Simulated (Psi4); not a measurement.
# C2H2F (SMILES C=[C]F): U-wB97M-V/aug-cc-pVTZ (density fitting, sweep point 2)

What is the vertical electron affinity of C2H2F at U-wB97M-V/aug-cc-pVTZ (density fitting, sweep point 2)? 

The results are computed with Psi4 1.11.

**1. Starting point**

The species is C2H2F (5 atoms), meant as a doublet with charge 0. SMILES: `C=[C]F`. The coordinates come from a PBE0-D4/def2-TZVP relaxation.

Bond lengths: C1–C2 1.309 Å, C2–F3 1.302 Å, C1–H4 1.087 Å, C1–H5 1.080 Å. Angles: C1–C2–F3 130.3°, C2–C1–H4 120.7°, C2–C1–H5 119.9°, H4–C1–H5 119.4°.

**2. The energy at U-wB97M-V/aug-cc-pVTZ (density fitting, sweep point 2)**

job.dat reads:

```
memory 1600 mb

molecule {
  0 2
  C      0.92256429    -0.37870112     0.01587370
  C     -1.12004067     0.74398518     0.84489655
  F     -3.26091140     1.18958260    -0.28138022
  H      1.01043656    -1.11569430    -1.89993065
  H      2.54205958    -0.57863414     1.24249493
  units bohr
  symmetry c1
}

set {
  basis aug-cc-pVTZ
  reference uks
  puream true
  scf_type df
  dft_radial_points 99
  dft_spherical_points 590
  maxiter 150
}

energy('wb97m-v')
print_variables()
```

The run is started by

```sh
$ psi4 -i job.dat -o job.out -n 1
```

job.out:

```text
[...]
  Running in c1 symmetry.
[...]
  Nuclear repulsion =   60.961139755024917
[...]
  Multiplicity = 2
[...]
  Nalpha       = 12
  Nbeta        = 11
[...]
    Number of basis functions: 184
[...]
   @DF-UKS iter   1:  -177.00267118448832   -5.21017e-01   2.98822e-03 ADIIS/DIIS
[...]
   @DF-UKS iter  10:  -177.14554342691662   -6.72709e-07   4.59178e-07 DIIS
[...]
   @S^2 Observed:                7.598811719E-01
[...]
    Orbital Energies [Eh]
    ---------------------
    Alpha Occupied:
       1A    -24.966108     2A    -10.462066     3A    -10.356795
       4A     -1.415885     5A     -0.909978     6A     -0.745557
       7A     -0.637721     8A     -0.622135     9A     -0.614530
      10A     -0.538115    11A     -0.382948    12A     -0.363979
    Alpha Virtual:
      13A      0.016644    14A      0.032460    15A      0.042133
      16A      0.059646    17A      0.073521    18A      0.080268
      19A      0.084971    20A      0.119839    21A      0.120131
      22A      0.129506    23A      0.157645    24A      0.169068
      25A      0.195262    26A      0.196336    27A      0.217438
[...]
  @DF-UKS Final Energy:  -177.14554342691662
   => Energetics <=
    Nuclear Repulsion Energy =             60.9611397550249166
    One-Electron Energy =                -362.8264143687189289
    Two-Electron Energy =                 140.3906088545687680
    DFT Exchange-Correlation Energy =     -15.7654223065112369
    Empirical Dispersion Energy =           0.0000000000000000
    VV10 Nonlocal Energy =                  0.0945446387198248
    Total Energy =                       -177.1455434269166176
[...]
 Multipole Moments:
 ------------------------------------------------------------------------------------
     Multipole            Electronic (a.u.)      Nuclear  (a.u.)        Total (a.u.)
 ------------------------------------------------------------------------------------
 L = 1.  Multiply by 2.5417464519 to convert [e a0] to [Debye]
 Dipole X            :         -3.7143387            4.0554146            0.3410759
 Dipole Y            :          1.5360510           -1.7111878           -0.1751367
 Dipole Z            :          0.1281789           -0.2330006           -0.1048217
 Magnitude           :                                                    0.3974836
[...]
```

Wall time 2.3 min (1 thread of Intel Xeon Platinum 8375C at 2.90GHz (Ice Lake), shared host); peak memory 1.2 GiB.

**3. The singlet anion at the same level**

calc.in reads:

```
memory 1600 MB

molecule {
  -1 1
  C      0.92256429    -0.37870112     0.01587370
  C     -1.12004067     0.74398518     0.84489655
  F     -3.26091140     1.18958260    -0.28138022
  H      1.01043656    -1.11569430    -1.89993065
  H      2.54205958    -0.57863414     1.24249493
  units au
  symmetry c1
}

set {
  puream               true
  scf_type             df
  dft_radial_points    99
  dft_spherical_points 590
}

energy("wb97m-v/aug-cc-pVTZ")
```

The run is started by

```sh
$ psi4 -i calc.in -o calc.out -n 1
```

calc.out:

```text
[...]
  Running in c1 symmetry.
[...]
  Nuclear repulsion =   60.961139755024917
[...]
  Multiplicity = 1
[...]
  Nalpha       = 12
  Nbeta        = 12
[...]
    Number of basis functions: 184
[...]
   @DF-RKS iter   1:  -176.90247486870916   -4.20821e-01   3.79387e-03 DIIS/ADIIS
[...]
   @DF-RKS iter  10:  -177.17466550842525   -3.28795e-07   3.33235e-07 DIIS
[...]
    Orbital Energies [Eh]
    ---------------------
    Doubly Occupied:
       1A    -24.708317     2A    -10.156012     3A    -10.104932
       4A     -1.159332     5A     -0.647957     6A     -0.492926
       7A     -0.380161     8A     -0.371592     9A     -0.357579
      10A     -0.299803    11A     -0.128804    12A     -0.039833
[...]
  @DF-RKS Final Energy:  -177.17466550842525
   => Energetics <=
    Nuclear Repulsion Energy =             60.9611397550249166
    One-Electron Energy =                -368.6633313871403175
    Two-Electron Energy =                 146.3045838258397850
    DFT Exchange-Correlation Energy =     -15.8740543887213370
    Empirical Dispersion Energy =           0.0000000000000000
    VV10 Nonlocal Energy =                  0.0969966865716725
    Total Energy =                       -177.1746655084252495
[...]
 Multipole Moments:
 ------------------------------------------------------------------------------------
     Multipole            Electronic (a.u.)      Nuclear  (a.u.)        Total (a.u.)
 ------------------------------------------------------------------------------------
 L = 1.  Multiply by 2.5417464519 to convert [e a0] to [Debye]
 Dipole X            :         -4.3942234            4.0554146           -0.3388088
 Dipole Y            :          1.5009198           -1.7111878           -0.2102680
 Dipole Z            :         -0.7116949           -0.2330006           -0.9446955
 Magnitude           :                                                    1.0254041
[...]
```

Wall time 1.9 min (1 thread of Intel Xeon Platinum 8375C at 2.90GHz (Ice Lake), shared host); peak memory 1.2 GiB.

**4. Outcome**

At U-wB97M-V/aug-cc-pVTZ (density fitting, sweep point 2):

| quantity | value |
| --- | --- |
| doublet C2H2F: total energy | -177.14554 Eh |
| doublet C2H2F: dipole moment | 1.01 D |
| doublet C2H2F: HOMO energy (highest over α and β) | -9.90 eV |
| doublet C2H2F: LUMO energy (lowest over α and β) | -0.74 eV |
| doublet C2H2F: ⟨S²⟩ | 0.760 |
| singlet anion: total energy | -177.17467 Eh |
| singlet anion: HOMO energy | -1.08 eV |
| singlet anion: LUMO energy | 3.48 eV |
| singlet anion: HOMO–LUMO gap (to an unbound level, set by the basis) | 4.57 eV |
| vertical electron affinity (to the singlet anion) | 0.792 eV |

What this shows: At fixed nuclei the extra electron is bound by 0.79 eV (18.3 kcal/mol).
